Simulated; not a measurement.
**3C-SiC: width of the whole s-p valence band by level of theory**

No measured band width is given here.

```tsv
level (code)	value (eV)	cell (Å³/atom)
LDA	15.32	10.35
PBE	15.40	10.35
PBEsol-D3(BJ)	15.56	10.16
r²SCAN	16.18	10.35
LC-ωPBE	18.84	10.10
```

Widths are read from band energies on the run's k points.  Values are at the measured cell; PBEsol-D3(BJ) at the level's own relaxed cell; LC-ωPBE at the level's own equilibrium cell. Cutoffs and k meshes differ between the levels. The program's density-functional and Hartree–Fock values are scalar-relativistic unless marked +SOC, with PAW data made under PBE.

The program is an electronic-structure code.
